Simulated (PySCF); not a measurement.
Gas-phase reaction: 2 CH₃Cl + C₄H₈ (cis-2-butene) → t-C₂H₂Cl₂ + 4 CH₃

Computed with PySCF (xtb for GFN2) and rigid-rotor harmonic-oscillator thermochemistry at 1 bar. S°(298 K) at PBE0/def2-TZVP differs from the NASA 1993 table for C₄H₈ (cis-2-butene) (-6 J/mol/K); whether the harmonic model or the table's entry is off was not settled. † marks an energy on the PBE0/def2-TZVP geometry and frequencies; other levels use their own. MP2 and CCSD(T) freeze the core. 6-31G* has spherical d functions here. Open shells (unrestricted): CH₃ (multiplicity 2); the rest are closed-shell singlets. GFN2 has no spin-polarisation term. MP2 isn't extrapolated to the basis-set limit; its ΔH°(298 K) is 758.3 kJ in def2-SVP and 770.3 kJ in def2-TZVPP. CCSD(T) isn't extrapolated to the basis-set limit. The harmonic model lacks anharmonicity and excited electronic states, which grow with temperature; levels with a mode under 35 cm⁻¹ are left out. Internal rotation in C₄H₈ (cis-2-butene) is treated as a harmonic vibration of one conformer, which makes the entropy rough.

```json
[
 {"level": "CCSD(T)/def2-SVP†", "ΔE electronic, kJ": "797", "ΔH°(298 K), kJ": "735", "ΔS°(298 K), J/K": "305", "ΔG°(1400 K), kJ": "282"},
 {"level": "GFN2-xTB", "ΔE electronic, kJ": "1078", "ΔH°(298 K), kJ": "1018", "ΔS°(298 K), J/K": "298", "ΔG°(1400 K), kJ": "572"},
 {"level": "HF/6-31G*", "ΔE electronic, kJ": "598", "ΔH°(298 K), kJ": "523", "ΔS°(298 K), J/K": "318", "ΔG°(1400 K), kJ": "42"},
 {"level": "MP2/def2-TZVPP†", "ΔE electronic, kJ": "832", "ΔH°(298 K), kJ": "770", "ΔS°(298 K), J/K": "305", "ΔG°(1400 K), kJ": "317"},
 {"level": "PBE/def2-TZVP†", "ΔE electronic, kJ": "809", "ΔH°(298 K), kJ": "747", "ΔS°(298 K), J/K": "305", "ΔG°(1400 K), kJ": "294"},
 {"level": "PBE0/def2-QZVP†", "ΔE electronic, kJ": "801", "ΔH°(298 K), kJ": "739", "ΔS°(298 K), J/K": "305", "ΔG°(1400 K), kJ": "286"},
 {"level": "PBE0/def2-TZVP", "ΔE electronic, kJ": "801", "ΔH°(298 K), kJ": "739", "ΔS°(298 K), J/K": "305", "ΔG°(1400 K), kJ": "286"}
]
```
ΔH° is lowest at HF/6-31G* and highest at GFN2-xTB. No reference value is set beside these.
